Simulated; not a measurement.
## Volume per atom (Å³) in related cells

A. Ge (diamond, Fd-3m)
B. Si (diamond, Fd-3m)
C. GaSb (zinc blende, F-43m)
D. GaAs (zinc blende, F-43m)

Plane-wave PAW calculations with the program, its PAW set soft_1. Each column's cells are at rest at that level. Cells are local rest points, mostly with their start's symmetry.

```csv
system,PBE
A,23.91
B,20.46
C,30.02
D,23.72
```

With PBE the value is lowest for B and highest for C.
